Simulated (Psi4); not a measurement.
**C2H6Si (SMILES CC[SiH]) at wB97X/cc-pVDZ**

What is the vertical singlet–triplet gap of C2H6Si at wB97X/cc-pVDZ? 

The calculation is run with Psi4 1.11.

### 1 The molecule

C2H6Si: 9 atoms, total charge 0, spin state singlet. As SMILES, `CC[SiH]`. The coordinates come from a PBE0-D4/def2-TZVP relaxation. This is one conformer, not always the lowest.

Bond lengths: C1–C2 1.523 Å, C2–Si3 1.891 Å, C1–H4 1.094 Å, C1–H5 1.093 Å, C1–H6 1.092 Å, C2–H7 1.095 Å, C2–H8 1.111 Å, Si3–H9 1.532 Å. Some angles: C1–C2–Si3 121.0°, C1–C2–H7 111.7°, C1–C2–H8 109.8°, Si3–C2–H7 110.3°, Si3–C2–H8 97.9°, C2–C1–H4 112.0°, C2–C1–H5 111.1°, C2–C1–H6 111.0°, C2–Si3–H9 94.7°, H7–C2–H8 104.1°.

### 2 Energy and gradient at wB97X/cc-pVDZ

c2h6si.xyz

```xyz
9
C2H6Si
C     -0.593600     0.495600    -0.562700
C      0.423400    -0.563800    -0.158900
Si     1.475100    -0.358700     1.398700
H     -1.208900     0.173100    -1.407700
H     -0.098000     1.423000    -0.860500
H     -1.258400     0.736300     0.269500
H      1.051000    -0.864800    -1.004300
H     -0.103000    -1.497700     0.133400
H      0.401100     0.410600     2.175300
```

job.py

```python
import psi4

psi4.set_memory(2200000000)
psi4.set_num_threads(1)
psi4.set_output_file('output.dat', False)

with open('c2h6si.xyz') as f:
    atoms = ''.join(f.readlines()[2:])
m = psi4.geometry('0 1\n' + atoms + 'symmetry c1\nno_reorient\nno_com')

options = {'basis': 'cc-pVDZ', 'puream': True, 'e_convergence': 1e-09, 'd_convergence': 1e-08, 'scf_type': 'pk', 'dft_radial_points': 99, 'dft_spherical_points': 590}
psi4.set_options(options)

E, wfn = psi4.gradient("wb97x", molecule=m, return_wfn=True)
psi4.oeprop(wfn, "LOWDIN_CHARGES", "MULLIKEN_CHARGES", "DIPOLE", title="WB97X")
print('gradient / Eh bohr^-1')
print(E.np.round(6))
print(f'energy = {wfn.energy():.10f} Eh')
```

On the command line:

```sh
$ python job.py
```

output.dat:

```text
[...]
  Running in c1 symmetry.
[...]
  Nuclear repulsion =   95.800476581944153
[...]
  Multiplicity = 1
[...]
  Nalpha       = 16
  Nbeta        = 16
[...]
    Number of basis functions: 76
[...]
   @RKS iter   1:  -369.07520384970439   -5.52167e-01   6.53825e-03 ADIIS/DIIS
[...]
   @RKS iter  13:  -369.21639231290408   -9.54969e-12   6.53224e-09 DIIS
[...]
    Orbital Energies [Eh]
    ---------------------
    Doubly Occupied:
       1A    -66.143115     2A    -10.266632     3A    -10.263813
       4A     -5.387175     5A     -3.749858     6A     -3.740703
       7A     -3.736794     8A     -0.891992     9A     -0.751126
      10A     -0.598707    11A     -0.553302    12A     -0.512034
      13A     -0.482015    14A     -0.454022    15A     -0.393423
      16A     -0.310212
[...]
  @RKS Final Energy:  -369.21639231290408
   => Energetics <=
    Nuclear Repulsion Energy =             95.8004765819441531
    One-Electron Energy =                -697.1008875354121983
    Two-Electron Energy =                 256.6217339245878861
    DFT Exchange-Correlation Energy =     -24.5377152840239070
    Empirical Dispersion Energy =           0.0000000000000000
    VV10 Nonlocal Energy =                  0.0000000000000000
    Total Energy =                       -369.2163923129040768
[...]
  -Total Gradient:
     Atom            X                  Y                   Z
    ------   -----------------  -----------------  -----------------
       1       -0.001748920414     0.002031404951    -0.000344607342
       2        0.000923296002    -0.001469387853    -0.000047644059
       3       -0.004111011337     0.000622978593    -0.002713951991
       4        0.003087227400     0.001639055460     0.004137042709
       5       -0.002566111907    -0.005142747165     0.001670605530
       6        0.003948786518    -0.001423114185    -0.004470634427
       7       -0.003028959391     0.001599796548     0.004468919685
       8        0.002016462877     0.003583240005    -0.000904724216
       9        0.001452143710    -0.001363225913    -0.001640013039
[...]
 Multipole Moments:
 ------------------------------------------------------------------------------------
     Multipole            Electronic (a.u.)      Nuclear  (a.u.)        Total (a.u.)
 ------------------------------------------------------------------------------------
 L = 1.  Multiply by 2.5417464519 to convert [e a0] to [Debye]
 Dipole X            :        -35.1483190           34.7974169           -0.3509021
 Dipole Y            :          9.5565465           -9.5440618            0.0124847
 Dipole Z            :        -27.8762381           27.5104440           -0.3657941
 Magnitude           :                                                    0.5070439
[...]
  Mulliken Charges: (a.u.)
   Center  Symbol    Alpha    Beta     Spin     Total
       1     C     3.01649  3.01649  0.00000 -0.03297
       2     C     3.11746  3.11746  0.00000 -0.23491
       3    SI     6.90907  6.90907  0.00000  0.18186
       4     H     0.48426  0.48426  0.00000  0.03147
       5     H     0.48294  0.48294  0.00000  0.03411
       6     H     0.48193  0.48193  0.00000  0.03614
       7     H     0.47787  0.47787  0.00000  0.04426
       8     H     0.47521  0.47521  0.00000  0.04957
       9     H     0.55477  0.55477  0.00000 -0.10954
   Total alpha = 16.00000, Total beta = 16.00000, Total charge =  0.00000
[...]
```

On the terminal:

```text
gradient / Eh bohr^-1
[[-1.749e-03  2.031e-03 -3.450e-04]
 [ 9.230e-04 -1.469e-03 -4.800e-05]
 [-4.111e-03  6.230e-04 -2.714e-03]
 [ 3.087e-03  1.639e-03  4.137e-03]
 [-2.566e-03 -5.143e-03  1.671e-03]
 [ 3.949e-03 -1.423e-03 -4.471e-03]
 [-3.029e-03  1.600e-03  4.469e-03]
 [ 2.016e-03  3.583e-03 -9.050e-04]
 [ 1.452e-03 -1.363e-03 -1.640e-03]]
energy = -369.2163923129 Eh
```

It took 28 s on 1 thread of Intel Xeon 6975P-C (Granite Rapids), shared host; peak memory 1.5 GiB.

### 3 The triplet, same level

c2h6si.in

```
memory 2200 mb

molecule {
  0 3
  C     -0.593600     0.495600    -0.562700
  C      0.423400    -0.563800    -0.158900
  Si     1.475100    -0.358700     1.398700
  H     -1.208900     0.173100    -1.407700
  H     -0.098000     1.423000    -0.860500
  H     -1.258400     0.736300     0.269500
  H      1.051000    -0.864800    -1.004300
  H     -0.103000    -1.497700     0.133400
  H      0.401100     0.410600     2.175300
  symmetry c1
  no_reorient
  no_com
}

set basis cc-pVDZ
set reference uks
set puream true
set e_convergence 1e-09
set d_convergence 1e-08
set scf_type pk
set dft_radial_points 99
set dft_spherical_points 590
set maxiter 100

gradient('wb97x')
```

On the command line:

```sh
$ psi4 -n 1 c2h6si.in c2h6si.out
```

c2h6si.out:

```text
[...]
  Running in c1 symmetry.
[...]
  Nuclear repulsion =   95.800476581944153
[...]
  Multiplicity = 3
[...]
  Nalpha       = 17
  Nbeta        = 15
[...]
    Number of basis functions: 76
[...]
   @UKS iter   1:  -369.01249513016757   -4.89459e-01   6.62341e-03 ADIIS/DIIS
[...]
   @UKS iter  14:  -369.16526732993003   -3.97904e-12   8.83030e-09 DIIS
[...]
   @S^2 Observed:                2.002687710E+00
[...]
    Orbital Energies [Eh]
    ---------------------
    Alpha Occupied:
       1A    -66.139522     2A    -10.275406     3A    -10.272071
       4A     -5.386853     5A     -3.744728     6A     -3.744110
       7A     -3.741050     8A     -0.897587     9A     -0.756447
      10A     -0.619716    11A     -0.557899    12A     -0.524127
      13A     -0.488108    14A     -0.457312    15A     -0.404605
      16A     -0.359615    17A     -0.260750
    Alpha Virtual:
      18A      0.105025    19A      0.155683    20A      0.176384
      21A      0.203618    22A      0.208121    23A      0.238473
      24A      0.244228    25A      0.297332    26A      0.369111
[...]
  @UKS Final Energy:  -369.16526732993003
   => Energetics <=
    Nuclear Repulsion Energy =             95.8004765819441531
    One-Electron Energy =                -696.9931512605379567
    Two-Electron Energy =                 256.5563634853283475
    DFT Exchange-Correlation Energy =     -24.5289561366645792
    Empirical Dispersion Energy =           0.0000000000000000
    VV10 Nonlocal Energy =                  0.0000000000000000
    Total Energy =                       -369.1652673299300318
[...]
 Multipole Moments:
 ------------------------------------------------------------------------------------
     Multipole            Electronic (a.u.)      Nuclear  (a.u.)        Total (a.u.)
 ------------------------------------------------------------------------------------
 L = 1.  Multiply by 2.5417464519 to convert [e a0] to [Debye]
 Dipole X            :        -34.8927513           34.7974169           -0.0953344
 Dipole Y            :          9.3816408           -9.5440618           -0.1624210
 Dipole Z            :        -27.8556596           27.5104440           -0.3452156
 Magnitude           :                                                    0.3932468
[...]
  -Total Gradient:
     Atom            X                  Y                   Z
    ------   -----------------  -----------------  -----------------
       1       -0.011037924323    -0.005603304842    -0.008745309089
       2       -0.001634748774     0.030551213939     0.016007016042
       3        0.021771671667    -0.023757284976    -0.004095871921
       4        0.001646125305     0.005109109240     0.002715877126
       5       -0.002463606602    -0.005547325075     0.001456320928
       6        0.004706200217    -0.001655193384    -0.004518133041
       7       -0.001270175993     0.000123928220     0.006247957009
       8        0.002666726461    -0.001931272627     0.005481717691
       9       -0.014513693705     0.002809749429    -0.014461215459
[...]
```

Wall time 34 s (1 thread of Intel Xeon 6975P-C (Granite Rapids), shared host); peak memory 1.5 GiB.

### 4 What came out

At wB97X/cc-pVDZ:

| quantity | value |
| --- | --- |
| singlet: total energy | -369.21639 Eh |
| singlet: dipole moment | 1.29 D |
| singlet: HOMO energy | -8.44 eV |
| singlet: LUMO energy | -0.25 eV |
| singlet: HOMO–LUMO gap | 8.19 eV |
| singlet: largest force on an atom | 0.315 eV/Å |
| triplet: total energy | -369.16527 Eh |
| triplet: dipole moment | 1.00 D |
| triplet: HOMO energy (highest over α and β) | -7.10 eV |
| triplet: LUMO energy (lowest over α and β) | -2.34 eV |
| triplet: ⟨S²⟩ | 2.003 |
| triplet: largest force on an atom | 1.776 eV/Å |
| vertical energy of the triplet above the singlet | 1.391 eV |

At this shape the triplet lies 1.39 eV (32 kcal/mol) above the singlet. The largest force (singlet) is 0.32 eV/Å: the shape isn't a stationary point for this species at this level.
